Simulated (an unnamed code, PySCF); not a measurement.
Dimer: H2O (SMILES O) (first 3 atoms) with ClF (SMILES FCl); geometry from B3LYP-D3(BJ)/def2-TZVP, rigid monomers moved along the line of their centres of mass till O1···Cl5 is 4.41 Å.
(charge 0, multiplicity 1):
```xyz
5

O     -0.3291     0.4642     0.0271
H     -0.7149    -0.3333    -0.3545
H      0.5468     0.5502    -0.3677
F      0.7039    -0.9250     5.8529
Cl     0.4005    -0.5151     4.2626
```

Monomers are frozen at their geometry in the pair; levels with a basis set take the counterpoise correction.

Frozen-core correlation. CBS: X⁻³ extrapolation of the correlation energy, Hartree–Fock from the larger set.

Programs: unnamed code (Gaussian basis) for Hartree–Fock, density functionals and correlated methods; PySCF for the dispersion terms. Values without a source in brackets are computed.

PBE/def2-TZVPPD gives -0.79 kcal/mol for the interaction energy.

Q: Where do these levels fall relative to PBE: PBE-D3(BJ)/def2-TZVPPD, r2SCAN/def2-TZVPPD, PBE0/def2-TZVPPD, wB97M-V/def2-TZVPPD, MP2/CBS(aug-cc-pV(T+d)Z, aug-cc-pV(Q+d)Z), MP2/CBS(aug-cc-pV(T+d)Z, aug-cc-pV(Q+d)Z) + ΔCCSD(T)/aug-cc-pV(T+d)Z.

A: PBE-D3(BJ)/def2-TZVPPD -0.11; r2SCAN/def2-TZVPPD 0.01; PBE0/def2-TZVPPD 0.02; wB97M-V/def2-TZVPPD -0.08; MP2/CBS(aug-cc-pV(T+d)Z, aug-cc-pV(Q+d)Z) -0.07; MP2/CBS(aug-cc-pV(T+d)Z, aug-cc-pV(Q+d)Z) + ΔCCSD(T)/aug-cc-pV(T+d)Z -0.06 kcal/mol. 2 of 6 lie above PBE; the widest gap is to PBE-D3(BJ)/def2-TZVPPD.

The unnamed code is a first-principles code.
